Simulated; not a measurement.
# C2H4N+ (SMILES CC#[NH+]): levels of theory compared

Wanted: a comparison of 6 runs (HF/STO-3G, HF/3-21G, B3LYP/6-31G*, PBE0/def2-SVP, SVWN5/def2-SVP, PBE/pcseg-2) of C2H4N+. 

The calculation is run with an electronic-structure code.

3 further runs of the same task are left out: 1 that didn't finish, 2 set aside as unsound or not needed. Runs told in other sessions of the task aren't counted.

## (1) The molecule

C2H4N+ has 7 atoms, charge +1, and is taken as a singlet. SMILES: `CC#[NH+]`. The coordinates come from a GFN2-xTB relaxation.

Bond lengths: C1–C2 1.386 Å, C2–N3 1.148 Å, C1–H4 1.095 Å, C1–H5 1.095 Å, C1–H6 1.095 Å, N3–H7 1.002 Å. Angles: C1–C2–N3 179.8°, C2–C1–H4 110.0°, C2–C1–H5 110.2°, C2–C1–H6 110.2°, C2–N3–H7 179.6°, H4–C1–H5 108.8°, H4–C1–H6 108.8°, H5–C1–H6 108.8°.

## (2) Energy and gradient at HF/STO-3G (run 1)

The input, job.yaml:

```yaml
crystal:
  periodic: [false, false, false]
  atoms:
    - symbol: C
      position_ang: [-0.685640, 0.519420, -0.277750]
    - symbol: C
      position_ang: [0.367920, -0.273690, 0.149730]
    - symbol: N
      position_ang: [1.239250, -0.933880, 0.500800]
    - symbol: H
      position_ang: [-1.494910, -0.109310, -0.664790]
    - symbol: H
      position_ang: [-0.352000, 1.194970, -1.072680]
    - symbol: H
      position_ang: [-1.070300, 1.117170, 0.555560]
    - symbol: H
      position_ang: [1.995680, -1.514690, 0.809120]
basis:
  gaussian:
    orbitals: STO-3G
output:
  forces: true
  orbitals: {seedname: orbitals}
accuracy: high
hamiltonian:
  xc: hf
total_charge: 1
magnetization:
  spin_polarized: false
  initial_magnetization: 0
```

Launch:

```console
$ dft run job.yaml --threads 1 --pin off --max-ram 2610MiB --events-out events.jsonl --progress --plain --runs-dir runs
```

The log of the run:

```text
Warning: RAYON_NUM_THREADS=1 ignored (pool sized by the plan → 1); use --threads N
Functional definition: HF
  name "HF"
  exchange = exact_x
  correlation = 0
346 factors; integrals over basis functions are off by at most 3.6e-9 eV
mean field evaluation 1: about -3553.2189 eV, gradient 1.8e1 eV
mean field evaluation 2: about -3553.2623 eV, gradient 1.8e1 eV
mean field evaluation 4: about -3554.1459 eV, gradient 1.8e0 eV
mean field evaluation 8: about -3554.1570 eV, gradient 5.5e-5 eV
mean field -3554.15701627 eV, -130.6128612537 hartree, gradient 2.3e-8 eV, S^2 0.000000; 0 other end points of the search recorded, 0 dependent functions left out
the calculation of the forces begins
reference -3554.15701627 eV, -130.6128612537 hartree; 11, 11 occupied and 8, 8 virtual orbitals, 346 factors
Total energy: -3554.15701627 eV, -130.6128612537 hartree
Atom 0 at    -0.685640     0.519420    -0.277750 Å, force    -3.865516     2.903158    -1.558780 eV/Å
Atom 1 at     0.367920    -0.273690     0.149730 Å, force     3.673326    -2.768302     1.472386 eV/Å
Atom 2 at     1.239250    -0.933880     0.500800 Å, force    -1.500163     1.134034    -0.595683 eV/Å
Atom 3 at    -1.494910    -0.109310    -0.664790 Å, force     0.036122    -0.037374     0.014305 eV/Å
Atom 4 at    -0.352000     1.194970    -1.072680 Å, force     0.057978    -0.027872     0.008005 eV/Å
Atom 5 at    -1.070300     1.117170     0.555560 Å, force     0.042931    -0.027836     0.031410 eV/Å
Atom 6 at     1.995680    -1.514690     0.809120 Å, force     1.555322    -1.175808     0.628357 eV/Å
Dipole moment:     0.247800    -0.190513     0.101462 e Å
```

Run time: 0.22 s. Hardware: 1 thread of Arm Neoverse V2, shared host.

## (3) Energy and forces at HF/3-21G (run 2)

The input, molecule.yaml:

```yaml
crystal:
  periodic: [false, false, false]
  atoms:
    - symbol: C
      position_ang: [-0.685640, 0.519420, -0.277750]
    - symbol: C
      position_ang: [0.367920, -0.273690, 0.149730]
    - symbol: "N"
      position_ang: [1.239250, -0.933880, 0.500800]
    - symbol: H
      position_ang: [-1.494910, -0.109310, -0.664790]
    - symbol: H
      position_ang: [-0.352000, 1.194970, -1.072680]
    - symbol: H
      position_ang: [-1.070300, 1.117170, 0.555560]
    - symbol: H
      position_ang: [1.995680, -1.514690, 0.809120]
basis:
  gaussian: {orbitals: 3-21G.json}
total_charge: 1
hamiltonian: {xc: hf}
accuracy: high
output: {forces: true, orbitals: {seedname: orbitals}}
```

The basis set 3-21G is read from a file made from the Basis Set Exchange's data (not shown).

Launch:

```console
$ dft run molecule.yaml --threads 1 --pin off --max-ram 2610MiB --events-out events.jsonl --progress --plain --runs-dir runs
```

The log of the run:

```text
Warning: RAYON_NUM_THREADS=1 ignored (pool sized by the plan → 1); use --threads N
[... 4 set-up lines as earlier in the session ...]
788 factors; integrals over basis functions are off by at most 4.5e-9 eV
mean field evaluation 1: about -3576.5262 eV, gradient 3.0e1 eV
mean field evaluation 2: about -3576.5236 eV, gradient 3.0e1 eV
mean field evaluation 4: about -3578.3817 eV, gradient 4.2e0 eV
mean field evaluation 8: about -3578.4248 eV, gradient 1.2e-4 eV
mean field -3578.42479208 eV, -131.5046855656 hartree, gradient 2.1e-8 eV, S^2 0.000000; 0 other end points of the search recorded, 0 dependent functions left out
the calculation of the forces begins
reference -3578.42479208 eV, -131.5046855656 hartree; 11, 11 occupied and 24, 24 virtual orbitals, 788 factors
Total energy: -3578.42479208 eV, -131.5046855656 hartree
Atom 0 at    -0.685640     0.519420    -0.277750 Å, force    -1.938509     1.457089    -0.774929 eV/Å
Atom 1 at     0.367920    -0.273690     0.149730 Å, force     3.977463    -3.013108     1.583963 eV/Å
Atom 2 at     1.239250    -0.933880     0.500800 Å, force    -2.032453     1.526987    -0.799447 eV/Å
Atom 3 at    -1.494910    -0.109310    -0.664790 Å, force     0.172920     0.225209     0.087329 eV/Å
Atom 4 at    -0.352000     1.194970    -1.072680 Å, force    -0.143427    -0.153007     0.203822 eV/Å
Atom 5 at    -1.070300     1.117170     0.555560 Å, force     0.055286    -0.129346    -0.257980 eV/Å
Atom 6 at     1.995680    -1.514690     0.809120 Å, force    -0.091280     0.086176    -0.042758 eV/Å
Dipole moment:     0.158452    -0.123908     0.065398 e Å
```

Run time: 0.38 s. Hardware: 1 thread of Arm Neoverse V2, shared host.

Runs 3 to 4 aren't shown in full; the table further down has their settings and results.

## (4) Energy and gradient at SVWN5/def2-SVP (run 5)

The input, in.yaml:

```yaml
crystal:
  periodic: [false, false, false]
  atoms:
    - symbol: C
      position_ang: [-0.685640, 0.519420, -0.277750]
    - symbol: C
      position_ang: [0.367920, -0.273690, 0.149730]
    - symbol: N
      position_ang: [1.239250, -0.933880, 0.500800]
    - symbol: H
      position_ang: [-1.494910, -0.109310, -0.664790]
    - symbol: H
      position_ang: [-0.352000, 1.194970, -1.072680]
    - symbol: H
      position_ang: [-1.070300, 1.117170, 0.555560]
    - symbol: H
      position_ang: [1.995680, -1.514690, 0.809120]
basis:
  gaussian:
    orbitals: def2-SVP
accuracy: high
hamiltonian:
  xc: {name: SVWN5}
total_charge: 1
output: {forces: true, orbitals: {seedname: orbitals}}
```

Launch:

```console
$ dft run in.yaml --threads 1 --pin off --max-ram 2610MiB --events-out events.jsonl --progress --plain --runs-dir runs
```

The log of the run:

```text
Warning: RAYON_NUM_THREADS=1 ignored (pool sized by the plan → 1); use --threads N
Functional definition: SVWN5
  name "SVWN5"
  exchange = slater_x
  correlation = vwn5_c
1416 factors; integrals over basis functions are off by at most 3.4e-9 eV
mean field evaluation 1: about -3573.4282 eV, gradient 7.4e1 eV
mean field evaluation 2: about -3564.4546 eV, gradient 9.4e1 eV
mean field evaluation 4: about -3585.9328 eV, gradient 4.1e0 eV
mean field evaluation 8: about -3585.9715 eV, gradient 1.0e-1 eV
mean field evaluation 16: about -3585.9715 eV, gradient 1.3e-6 eV
mean field -3585.97150691 eV, -131.7820222201 hartree, gradient 2.7e-8 eV, S^2 0.000000; 0 other end points of the search recorded, 0 dependent functions left out
the calculation of the forces begins
reference -3585.97150947 eV, -131.7820223143 hartree; 11, 11 occupied and 51, 51 virtual orbitals, 1416 factors
Total energy: -3585.97150947 eV, -131.7820223143 hartree
Atom 0 at    -0.685640     0.519420    -0.277750 Å, force    -0.301104     0.226189    -0.115335 eV/Å
Atom 1 at     0.367920    -0.273690     0.149730 Å, force     0.089499    -0.071058     0.024428 eV/Å
Atom 2 at     1.239250    -0.933880     0.500800 Å, force    -0.155524     0.117964    -0.055870 eV/Å
Atom 3 at    -1.494910    -0.109310    -0.664790 Å, force    -0.506239    -0.388418    -0.241466 eV/Å
Atom 4 at    -0.352000     1.194970    -1.072680 Å, force     0.211730     0.422558    -0.497696 eV/Å
Atom 5 at    -1.070300     1.117170     0.555560 Å, force    -0.241339     0.374554     0.521181 eV/Å
Atom 6 at     1.995680    -1.514690     0.809120 Å, force     0.902978    -0.681790     0.364759 eV/Å
Dipole moment:     0.113356    -0.089255     0.046749 e Å
```

It took 2.3 s on 1 thread of Arm Neoverse V2, shared host.

## (5) Energy and gradient at PBE/pcseg-2 (run 6)

The input, job.yaml:

```yaml
crystal:
  periodic: [false, false, false]
  atoms:
    - {symbol: C, position_ang: [-0.685640, 0.519420, -0.277750]}
    - {symbol: C, position_ang: [0.367920, -0.273690, 0.149730]}
    - {symbol: N, position_ang: [1.239250, -0.933880, 0.500800]}
    - {symbol: H, position_ang: [-1.494910, -0.109310, -0.664790]}
    - {symbol: H, position_ang: [-0.352000, 1.194970, -1.072680]}
    - {symbol: H, position_ang: [-1.070300, 1.117170, 0.555560]}
    - {symbol: H, position_ang: [1.995680, -1.514690, 0.809120]}
basis:
  gaussian:
    orbitals: pcseg-2
total_charge: 1
output:
  forces: true
  orbitals: {seedname: orbitals}
accuracy: high
hamiltonian:
  xc: pbe
```

Launch:

```console
$ dft run job.yaml --threads 1 --pin off --max-ram 2610MiB --events-out events.jsonl --progress --plain --runs-dir runs
```

The log of the run:

```text
Warning: RAYON_NUM_THREADS=1 ignored (pool sized by the plan → 1); use --threads N
Functional definition: PBE
  name "PBE"
  parameter kappa = 0.804
  parameter beta = 0.06672455060314922
  exchange = pbe_x(kappa = kappa, mu = beta*pi^2/3)
  correlation = pbe_c(beta = beta)
2504 factors; integrals over basis functions are off by at most 3.1e-9 eV
mean field evaluation 1: about -3602.7002 eV, gradient 8.6e1 eV
mean field evaluation 2: about -3593.2441 eV, gradient 1.0e2 eV
mean field evaluation 4: about -3617.4725 eV, gradient 8.5e0 eV
mean field evaluation 8: about -3617.6315 eV, gradient 1.4e-1 eV
mean field evaluation 16: about -3617.6316 eV, gradient 1.0e-6 eV
mean field -3617.63157944 eV, -132.9455084258 hartree, gradient 9.8e-8 eV, S^2 0.000000; 0 other end points of the search recorded, 0 dependent functions left out
the calculation of the forces begins
reference -3617.63158298 eV, -132.9455085559 hartree; 11, 11 occupied and 135, 135 virtual orbitals, 2504 factors
Total energy: -3617.63158298 eV, -132.9455085559 hartree
Atom 0 at    -0.685640     0.519420    -0.277750 Å, force    -0.991079     0.745729    -0.395926 eV/Å
Atom 1 at     0.367920    -0.273690     0.149730 Å, force     0.984765    -0.750174     0.388494 eV/Å
Atom 2 at     1.239250    -0.933880     0.500800 Å, force    -0.277068     0.210204    -0.106101 eV/Å
Atom 3 at    -1.494910    -0.109310    -0.664790 Å, force    -0.175952    -0.153456    -0.084566 eV/Å
Atom 4 at    -0.352000     1.194970    -1.072680 Å, force     0.095466     0.146921    -0.180396 eV/Å
Atom 5 at    -1.070300     1.117170     0.555560 Å, force    -0.076258     0.129611     0.200883 eV/Å
Atom 6 at     1.995680    -1.514690     0.809120 Å, force     0.440127    -0.328836     0.177612 eV/Å
Dipole moment:     0.113293    -0.089092     0.046685 e Å
```

It took 12 s on 1 thread of Arm Neoverse V2, shared host; peak memory 0.42 GiB.

## (6) The series

| run | level | Cartesian functions | energy (Eh) | HOMO energy (eV) | LUMO energy (eV) | HOMO–LUMO gap (eV) | wall time |
| --- | --- | --- | --- | --- | --- | --- | --- |
| 1 | HF/STO-3G | no | -130.612861 | -20.42 | -0.44 | 19.98 | 0.22 s |
| 2 | HF/3-21G | no | -131.504686 | -20.67 | -2.23 | 18.44 | 0.38 s |
| 3 | B3LYP/6-31G* (Cartesian functions) | yes | -133.062099 | -16.91 | -6.97 | 9.94 | 3 s |
| 4 | PBE0/def2-SVP | no | -132.804493 | -17.25 | -6.79 | 10.46 | 3.6 s |
| 5 | SVWN5/def2-SVP | no | -131.782022 | -15.84 | -8.10 | 7.75 | 2.3 s |
| 6 | PBE/pcseg-2 | no | -132.945509 | -15.78 | -7.99 | 7.78 | 12 s |

## (7) Summary of results

```
                       quantity          value
            run 6: total energy  -132.94551 Eh
             run 6: HOMO energy      -15.78 eV
             run 6: LUMO energy       -7.99 eV
           run 6: HOMO–LUMO gap        7.78 eV
run 6: largest force on an atom     1.302 eV/Å
```

What this shows: The HOMO–LUMO gap runs from 7.75 eV (SVWN5/def2-SVP) to 19.98 eV (HF/STO-3G). The two ends differ in method and basis. Totals of different functionals can't be ranked against each other. In run 1 the basis is minimal, so the values are rough. All runs together took 21 s, the longest 12 s.
